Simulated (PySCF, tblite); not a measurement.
# C3H3N3: protonation, part 4 of 4

tblite 0.8.0 and PySCF 2.14.0. Atoms count from 0. The steps go on from the part before.

## Step 40: Single point (C₃H₃N₃): PBE0-D3(BJ)/aug-pcseg-1

Geometry: PBE0-D3(BJ)/def2-SVP.

What the job is given:

```
{"job": {"kind": "sp", "xc": "PBE0", "basis": "aug-pcseg-1", "d3": "d3bj", "grid": 2}, "charge": 0, "multiplicity": 1}
C      1.174586    -0.540681     0.071799
N      0.131067    -1.353806    -0.060156
C     -1.047398    -0.738843    -0.085074
N     -1.235253     0.573889     0.009202
C     -0.118078     1.282778     0.138625
N      1.113370     0.783298     0.176079
H      2.170093    -1.001231     0.096783
H     -1.940092    -1.367673    -0.192341
H     -0.221102     2.371966     0.221468
```

What it wrote:

```text
coarse grid: 8304 points
cycle   1  E = -279.9410036880  dE =  1.155e+00  |g| = 4.192e-01  |ddm| = 4.963e+00
cycle   2  E = -279.9058968430  dE =  3.511e-02  |g| = 6.044e-01  |ddm| = 2.148e+00
cycle   3  E = -279.9815883691  dE = -7.569e-02  |g| = 3.390e-02  |ddm| = 6.429e-01
cycle   4  E = -279.9818038813  dE = -2.155e-04  |g| = 1.212e-02  |ddm| = 1.070e-01
cycle   5  E = -279.9818335258  dE = -2.964e-05  |g| = 3.154e-03  |ddm| = 2.561e-02
cycle   6  E = -279.9818361206  dE = -2.595e-06  |g| = 6.824e-04  |ddm| = 4.554e-03
final grid: 82720 points
cycle   7  E = -280.0122596128  dE = -2.674e-05  |g| = 4.726e-03  |ddm| = 8.061e-02
cycle   8  E = -280.0122589927  dE =  6.200e-07  |g| = 5.311e-03  |ddm| = 1.055e-02
cycle   9  E = -280.0122653730  dE = -6.380e-06  |g| = 8.767e-04  |ddm| = 5.651e-03
cycle  10  E = -280.0122655407  dE = -1.677e-07  |g| = 2.692e-04  |ddm| = 1.167e-03
cycle  11  E = -280.0122655533  dE = -1.261e-08  |g| = 1.300e-04  |ddm| = 4.097e-04
cycle  12  E = -280.0122655569  dE = -3.633e-09  |g| = 2.364e-05  |ddm| = 1.496e-04
converged SCF energy = -280.0122655569
```

Wall time 5.7 s (1 thread of Intel Xeon at 2.80GHz, shared host); peak memory 0.57 GiB.

## Step 41: Single point (C₃H₄N₃+): PBE0-D3(BJ)/aug-pcseg-1

Geometry: PBE0-D3(BJ)/def2-SVP.

What the job is given:

```
{"job": {"kind": "sp", "xc": "PBE0", "basis": "aug-pcseg-1", "d3": "d3bj", "grid": 2}, "charge": 1, "multiplicity": 1}
C      1.213166    -0.474190     0.219827
N      0.111827    -1.255754     0.182979
C     -1.106650    -0.684436     0.064996
N     -1.237302     0.612805    -0.011812
C     -0.112819     1.333042     0.032965
N      1.118292     0.826285     0.145525
H      2.188903    -0.965609     0.314344
H     -1.982469    -1.343664     0.035972
H     -0.207557     2.423669    -0.027838
H      0.200005    -2.273922     0.243810
```

What it wrote:

```text
coarse grid: 8928 points
cycle   1  E = -280.2456640087  dE =  1.545e+00  |g| = 5.046e-01  |ddm| = 5.516e+00
cycle   2  E = -280.1545984604  dE =  9.107e-02  |g| = 8.336e-01  |ddm| = 2.606e+00
cycle   3  E = -280.3108553696  dE = -1.563e-01  |g| = 1.231e-01  |ddm| = 1.375e+00
cycle   4  E = -280.3138942444  dE = -3.039e-03  |g| = 4.692e-02  |ddm| = 2.527e-01
cycle   5  E = -280.3144185568  dE = -5.243e-04  |g| = 1.517e-02  |ddm| = 8.366e-02
cycle   6  E = -280.3144689957  dE = -5.044e-05  |g| = 2.244e-03  |ddm| = 2.358e-02
cycle   7  E = -280.3144703067  dE = -1.311e-06  |g| = 3.899e-04  |ddm| = 4.902e-03
final grid: 88088 points
cycle   8  E = -280.3438547825  dE = -2.985e-05  |g| = 5.157e-03  |ddm| = 8.735e-02
cycle   9  E = -280.3438542438  dE =  5.387e-07  |g| = 5.770e-03  |ddm| = 1.309e-02
cycle  10  E = -280.3438614288  dE = -7.185e-06  |g| = 8.302e-04  |ddm| = 7.039e-03
cycle  11  E = -280.3438615833  dE = -1.545e-07  |g| = 2.476e-04  |ddm| = 1.186e-03
cycle  12  E = -280.3438615945  dE = -1.120e-08  |g| = 8.395e-05  |ddm| = 4.151e-04
cycle  13  E = -280.3438615957  dE = -1.184e-09  |g| = 4.122e-05  |ddm| = 1.389e-04
converged SCF energy = -280.3438615957
```

Run time: 6.7 s. Hardware: 1 thread of Intel Xeon at 2.80GHz, shared host; peak memory 0.61 GiB.

## Step 42: Protonation: PBE0-D3(BJ)/aug-pcseg-1

This step combines the energies above: geometries from PBE0-D3(BJ)/def2-SVP, zero-point and thermal terms from GFN2-xTB.

What the job is given:

```
{"job": {"kind": "pa", "geom": {"xc": "PBE0", "basis": "def2-SVP", "d3": "d3bj", "grid": 1}, "level": {"xc": "PBE0", "basis": "aug-pcseg-1", "d3": "d3bj"}}, "charge": 0, "multiplicity": 1}
C      1.174586    -0.540681     0.071799
N      0.131067    -1.353806    -0.060156
C     -1.047398    -0.738843    -0.085074
N     -1.235253     0.573889     0.009202
C     -0.118078     1.282778     0.138625
N      1.113370     0.783298     0.176079
H      2.170093    -1.001231     0.096783
H     -1.940092    -1.367673    -0.192341
H     -0.221102     2.371966     0.221468
```

Output (the driver's rows laid out field by field):

```text
protonation site by site, PBE0-D3(BJ)/aug-pcseg-1 // PBE0-D3(BJ)/def2-SVP

row 1
  formula                 C3H4N3
  charge                  1
  multiplicity            1
  smiles                  c1nc[nH+]cn1
  kept                    yes
  pieces                  1
  point_group             C2v
  atom                    1
  element                 N
  electronic              870.61
  enthalpy                847.27
  free_energy             819.18
  share_gas               1.0
```

Wall time 12 s (1 thread of Intel Xeon at 2.80GHz, shared host); peak memory 0.61 GiB.

Energy given off on adding a proton (kJ/mol, gas phase, 298 K for the thermal columns):

| site | product | electronic | enthalpy | free energy |
| --- | --- | --- | --- | --- |
| N1 | c1nc[nH+]cn1 | 870.6 | 847.3 | 819.2 |

## Step 43: Results

What follows sums up all 4 parts.

```
                                            quantity                  value
           strongest single infrared mode (GFN2-xTB)  1554 cm⁻¹, 213 km/mol
                        zero-point energy (GFN2-xTB)          38.9 kcal/mol
                                         point group                    D3h
                rotational constants (main isotopes)   6.50, 6.50, 3.25 GHz
   proton affinity (−ΔH), N1 (PBE0-D3(BJ)/def2-TZVP)           855.3 kJ/mol
       proton affinity (−ΔH), N1 (LC-wPBE/def2-TZVP)           857.0 kJ/mol
   proton affinity (−ΔH), N1 (PBE0-D3(BJ)/6-311+G**)           849.0 kJ/mol
   proton affinity (−ΔH), N1 (BP86-D3(BJ)/def2-TZVP)           851.6 kJ/mol
     proton affinity (−ΔH), N1 (PBE0-D3(BJ)/pcseg-2)           855.3 kJ/mol
proton affinity (−ΔH), N1 (PBE0-D3(BJ)/ma-def2-TZVP)           853.6 kJ/mol
          proton affinity (−ΔH), N1 (OPBE/def2-TZVP)           867.2 kJ/mol
  proton affinity (−ΔH), N1 (wB97X-D3(BJ)/def2-TZVP)           859.0 kJ/mol
   proton affinity (−ΔH), N1 (PBE0-D3(BJ)/def2-SVPD)           856.5 kJ/mol
      proton affinity (−ΔH), N1 (PBE0-D3(BJ)/6-31G*)           853.7 kJ/mol
 proton affinity (−ΔH), N1 (PBE0-D3(BJ)/aug-pcseg-1)           847.3 kJ/mol
```

In words: No mode is imaginary among the 21: a minimum at this level. Unscaled tight-binding wavenumbers are off by several per cent, some by more. Its intensities can rank the bands wrongly. Over 2 steps the energy fell by 0.021 eV; of the close pairs, C4–H8 changed most, 1.083 to 1.097 Å (PBE0/def2-SVP). The proton affinity (−ΔH) at N1 is 855.3 kJ/mol at PBE0-D3(BJ)/def2-TZVP; zero-point and thermal terms move it by -23.3 kJ/mol from the electronic value.
